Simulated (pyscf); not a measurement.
Elementary routes open to H₃C–C≡N (SMILES CC#N) + H• (SMILES [H]) in the gas phase (doublet surface):
A. H₃C–C•=NH (SMILES C[C]=N) (none broken; H–N formed)
B. •C≡N (SMILES [C]#N) + CH₄ (SMILES C) (C–C broken; C–H formed)

Structures and frequencies: ωB97X-D3(BJ)/def2-SVP in PySCF. MP2 and CC: frozen core, UHF for open shells. ΔMP2 is the change of the MP2 total energy from the triple- to the quadruple-zeta basis.

Task: Rank the routes by free-energy barrier at 1200 K, lowest first, for CCSD(T)/def2-TZVPP + ΔMP2(QZVPP) energies (ideal gas, 1 atm, RRHO with modes under 100 cm⁻¹ raised to 100, one conformer, R ln 2 for rigid chiral ones).

Result: A (32.5 kcal/mol), B (69.7 kcal/mol)

Route A is the fastest of these, ahead of the next by 37.3 kcal/mol. The most stable products are those of B (ΔG = +12.2 kcal/mol), whose barrier is 37.3 kcal/mol higher: the kinetic and the thermodynamic product differ. At 298 K A is still the fastest. Only these routes are compared; each barrier is that of the saddle found, and lower ones may exist. The CCSD(T) − MP2 part came from the unnamed code, without density fitting, on the same reference. An open-shell T1 diagnostic exceeds 0.045. A UHF reference is spin-contaminated (<S²> up to 1.14), which harms MP2 most.
